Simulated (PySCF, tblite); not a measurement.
# hydroxide (HO−): isotopologues and vibrational averages

How do isotopes change the rotational constants and shieldings of hydroxide (HO−) (`[OH-]`)?

Programs: PySCF 2.14.0 with density-fitted response routines of our own, and tblite 0.8.0. All values are computed, except where a source is named. Atoms count from 0 throughout.

### Step 1. The molecule as given

2 atoms, charge -1, multiplicity 1; geometry from: force field or distance geometry start.

Bonds of the start (Å): O0–H1 1.04.

### Step 2. GFN2-xTB relaxation, lowest of a short conformer search

The job: settings as JSON, then the geometry in Å.

```
{"job": {"xc": "GFN2-xTB", "basis": "xTB", "kind": "relax"}, "charge": -1, "multiplicity": 1}
O      0.522700    -0.012200    -0.010600
H     -0.511700     0.017300    -0.046000
```

Launch:

```sh
OMP_NUM_THREADS=1 python ens_run.py task.json out
```

This one command runs the whole study; its stages follow in the order run.

Standard output:

```text
step      E/eV     max force
  0    -127.33894    1.834
  1    -127.39438    0.167
  2    -127.39471    0.042
  3    -127.39473    0.001
```

Relaxing gained 0.056 eV and moved the atoms by 0.03 Å on average (rms).

### Step 3. Tight optimisation and Hessian

The job: settings as JSON, then the geometry in Å.

```
{"job": {"xc": "PBE0", "basis": "pcSseg-2", "grid": 2, "temperatures": [298.15, 500], "kind": "geom"}, "charge": -1, "multiplicity": 1}
O      0.494429    -0.011428    -0.011533
H     -0.483401     0.016501    -0.045062
```

Standard output:

```text
step   0  E = -2060.7778329 eV  max force = 0.79303
step   1  E = -2060.7844854 eV  max force = 0.14127
step   2  E = -2060.7846825 eV  max force = 0.00871
step   3  E = -2060.7846832 eV  max force = 0.00009
step   4  E = -2060.7846832 eV  max force = 0.00009
harmonic wavenumbers (cm-1): 3782.5
```

Run time: 11 s. Hardware: 1 thread of Intel Xeon Platinum 8259CL at 2.50GHz, shared host.

### Step 4. Displacements along the modes, parent

The job: settings as JSON, then the geometry in Å.

```
{"job": {"xc": "PBE0", "basis": "pcSseg-2", "grid": 2, "temperatures": [298.15, 500], "kind": "vib", "mass_numbers": [16, 1]}, "charge": -1, "multiplicity": 1}
O      0.485982    -0.011187    -0.011822
H     -0.474954     0.016260    -0.044772
```

Standard output:

```text
mode    cm-1    km/mol   phi_rrr   E(+)/cm-1  E(-)/cm-1
  1   3782.48   137.50    2674.1     785.21     593.63
```

Run time: 1.5 s. Hardware: 1 thread of Intel Xeon Platinum 8259CL at 2.50GHz, shared host.

### Step 5. Displacements along the modes, 2H at atom 1

The job: settings as JSON, then the geometry in Å.

```
{"job": {"xc": "PBE0", "basis": "pcSseg-2", "grid": 2, "temperatures": [298.15, 500], "kind": "vib", "mass_numbers": [16, 2]}, "charge": -1, "multiplicity": 1}
O      0.485982    -0.011187    -0.011822
H     -0.474954     0.016260    -0.044772
```

Standard output:

```text
mode    cm-1    km/mol   phi_rrr   E(+)/cm-1  E(-)/cm-1
  1   2753.68    53.49   -1655.9     440.79     559.55
```

Run time: 1.5 s. Hardware: 1 thread of Intel Xeon Platinum 8259CL at 2.50GHz, shared host.

### Step 6. Displacements along the modes, 17O at atom 0

The job: settings as JSON, then the geometry in Å.

```
{"job": {"xc": "PBE0", "basis": "pcSseg-2", "grid": 2, "temperatures": [298.15, 500], "kind": "vib", "mass_numbers": [17, 1]}, "charge": -1, "multiplicity": 1}
O      0.485982    -0.011187    -0.011822
H     -0.474954     0.016260    -0.044772
```

Standard output:

```text
mode    cm-1    km/mol   phi_rrr   E(+)/cm-1  E(-)/cm-1
  1   3775.85   139.51    2667.0     783.73     592.66
```

It took 1.4 s on 1 thread of Intel Xeon Platinum 8259CL at 2.50GHz, shared host.

### Step 7. Displacements along the modes, 17O at atom 0, 2H at atom 1

The job: settings as JSON, then the geometry in Å.

```
{"job": {"xc": "PBE0", "basis": "pcSseg-2", "grid": 2, "temperatures": [298.15, 500], "kind": "vib", "mass_numbers": [17, 2]}, "charge": -1, "multiplicity": 1}
O      0.485982    -0.011187    -0.011822
H     -0.474954     0.016260    -0.044772
```

Standard output:

```text
mode    cm-1    km/mol   phi_rrr   E(+)/cm-1  E(-)/cm-1
  1   2744.57    55.15   -1647.6     439.42     557.58
```

It took 2 s on 1 thread of Intel Xeon Platinum 8259CL at 2.50GHz, shared host.

### Step 8. Vibrational averages by isotopologue

The job: settings as JSON, then the geometry in Å.

```
{"job": {"xc": "PBE0", "basis": "pcSseg-2", "grid": 2, "temperatures": [298.15, 500], "kind": "iso"}, "charge": -1, "multiplicity": 1}
O      0.485982    -0.011187    -0.011822
H     -0.474954     0.016260    -0.044772
```

Standard output:

```text
parent
  Be/MHz None 576124.397 576124.397
  B0/MHz None 564376.951 564376.951
  ZPE/cm-1 1891.2
  <sigma>(0 K)/ppm 344.823 37.382
2H at atom 1
  Be/MHz None 305345.19 305345.19
  B0/MHz None 300837.145 300837.145
  ZPE/cm-1 1376.8
  <sigma>(0 K)/ppm 350.423 37.365
17O at atom 0
  Be/MHz None 574107.037 574107.037
  B0/MHz None 562421.65 562421.65
  ZPE/cm-1 1887.9
  <sigma>(0 K)/ppm 344.859 37.382
17O at atom 0, 2H at atom 1
  Be/MHz None 303327.83 303327.83
  B0/MHz None 298864.602 298864.602
  ZPE/cm-1 1372.3
  <sigma>(0 K)/ppm 350.472 37.365
```

Rotational constants (MHz) at equilibrium and in the ground state:

```
               isotopologue        Be        B0  zero-point change (cm⁻¹)
                     parent  576124.4  564377.0                       0.0
               2H at atom 1  305345.2  300837.1                    -514.4
              17O at atom 0  574107.0  562421.7                      -3.3
17O at atom 0, 2H at atom 1  303327.8  298864.6                    -519.0
```

Shieldings of the first species (ppm): at equilibrium, the vibrational parts at 0 K, and the averages:

```
atom  equilibrium  anharmonic  harmonic     0 K  298.15 K   500 K
  O0       365.21      -11.29     -9.10  344.82    344.12  343.64
  H1        37.32       -0.20      0.27   37.38     37.37   37.36
```

Isotope effects on the shieldings at 0 K (ppb; positive means more shielded):

```
atom  2H at atom 1  17O at atom 0  17O at atom 0, 2H at atom 1
  O0          5600             36                         5649
  H1           -17              0                          -17
```

### Step 9. Tight optimisation and Hessian, xc HF; basis IGLO-II

The job: settings as JSON, then the geometry in Å.

```
{"job": {"xc": "HF", "basis": "IGLO-II", "grid": 2, "temperatures": [298.15, 500], "j": false, "kind": "geom"}, "charge": -1, "multiplicity": 1}
O      0.494429    -0.011428    -0.011533
H     -0.483401     0.016501    -0.045062
```

Standard output:

```text
step   0  E = -2051.0030063 eV  max force = 1.34092
step   1  E = -2051.0216264 eV  max force = 0.29467
step   2  E = -2051.0224104 eV  max force = 0.03151
step   3  E = -2051.0224197 eV  max force = 0.00064
step   4  E = -2051.0224197 eV  max force = 0.00064
step   5  E = -2051.0224197 eV  max force = 0.00000
harmonic wavenumbers (cm-1): 3912.7
```

It took 1.5 s on 1 thread of Intel Xeon Platinum 8259CL at 2.50GHz, shared host.

### Step 10. Displacements along the modes, xc HF; basis IGLO-II; parent

The job: settings as JSON, then the geometry in Å.

```
{"job": {"xc": "HF", "basis": "IGLO-II", "grid": 2, "temperatures": [298.15, 500], "j": false, "kind": "vib", "mass_numbers": [16, 1]}, "charge": -1, "multiplicity": 1}
O      0.480478    -0.011029    -0.012011
H     -0.469451     0.016102    -0.044583
```

Standard output:

```text
mode    cm-1    km/mol   phi_rrr   E(+)/cm-1  E(-)/cm-1
  1   3912.70   198.05   -2846.2     611.37     815.43
```

Run time: 0.21 s. Hardware: 1 thread of Intel Xeon Platinum 8259CL at 2.50GHz, shared host.

### Step 11. Displacements along the modes, xc HF; basis IGLO-II; 2H at atom 1

The job: settings as JSON, then the geometry in Å.

```
{"job": {"xc": "HF", "basis": "IGLO-II", "grid": 2, "temperatures": [298.15, 500], "j": false, "kind": "vib", "mass_numbers": [16, 2]}, "charge": -1, "multiplicity": 1}
O      0.480478    -0.011029    -0.012011
H     -0.469451     0.016102    -0.044583
```

Standard output:

```text
mode    cm-1    km/mol   phi_rrr   E(+)/cm-1  E(-)/cm-1
  1   2848.49    81.19   -1762.8     454.27     580.81
```

Wall time 0.22 s (1 thread of Intel Xeon Platinum 8259CL at 2.50GHz, shared host).

### Step 12. Vibrational averages by isotopologue, second settings

The job: settings as JSON, then the geometry in Å.

```
{"job": {"xc": "HF", "basis": "IGLO-II", "grid": 2, "temperatures": [298.15, 500], "j": false, "kind": "iso"}, "charge": -1, "multiplicity": 1}
O      0.480478    -0.011029    -0.012011
H     -0.469451     0.016102    -0.044583
```

Standard output:

```text
parent
  Be/MHz None 589552.732 589552.732
  B0/MHz None 576943.489 576943.489
  ZPE/cm-1 1956.3
  <sigma>(0 K)/ppm 335.517 39.161
2H at atom 1
  Be/MHz None 312462.191 312462.191
  B0/MHz None 307621.141 307621.141
  ZPE/cm-1 1424.2
  <sigma>(0 K)/ppm 342.017 39.129
```

Run time: 2.1 s. Hardware: 1 thread of Intel Xeon Platinum 8259CL at 2.50GHz, shared host. This counts the runs that the step sums up.

Rotational constants (MHz) at equilibrium and in the ground state:

```
isotopologue        Be        B0  zero-point change (cm⁻¹)
      parent  589552.7  576943.5                       0.0
2H at atom 1  312462.2  307621.1                    -532.1
```

Shieldings of the first species (ppm): at equilibrium, the vibrational parts at 0 K, and the averages:

```
atom  equilibrium  anharmonic  harmonic     0 K  298.15 K   500 K
  O0       359.13      -12.65    -10.96  335.52    334.78  334.28
  H1        39.04       -0.24      0.36   39.16     39.15   39.14
```

Isotope effects on the shieldings at 0 K (ppb; positive means more shielded):

```
atom  2H at atom 1
  O0          6500
  H1           -32
```

### Step 13. Outcome

| quantity | value |
| --- | --- |
| point group | C∞v |
| B0 of the first species | 564377.0 MHz |
| zero-point energy | 1891 cm⁻¹ |
| zero-point change of σ(O0) | -20.39 ppm |

What this shows: Zero-point motion changes the shielding of O0 most, by -20.39 ppm. The largest secondary isotope effect is 5600 ppb on O0, 1 bond from the change (2H at atom 1).
